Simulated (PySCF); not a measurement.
A run for PySCF: R-BP86/6-31G* on NaCl, 2S+1 = 1, a spin state set in the input, which need not be the lowest, a point of a bond scan (R = 2.499 Å).

```python
from pyscf import gto, scf, dft, mp
from pyscf.data.elements import chemcore

mol = gto.M(
    atom='''
    Na    0.00000000    0.00000000    0.00000000
    Cl    0.00000000    0.00000000    2.49917800
    ''',
    basis='6-31g*',
    cart=True,
    charge=0, spin=0, verbose=3, max_memory=1800)
mf = dft.RKS(mol, xc='b88,p86')
mf.conv_tol = 1e-8
mf.max_cycle = 100
mf.kernel()
if not mf.converged:
    mf = mf.newton().run(mf.mo_coeff, mf.mo_occ)
```

Program output:

```
converged SCF energy = -622.576992760456
```

The run converged.

Cost: about 7 core-seconds (a rough figure).
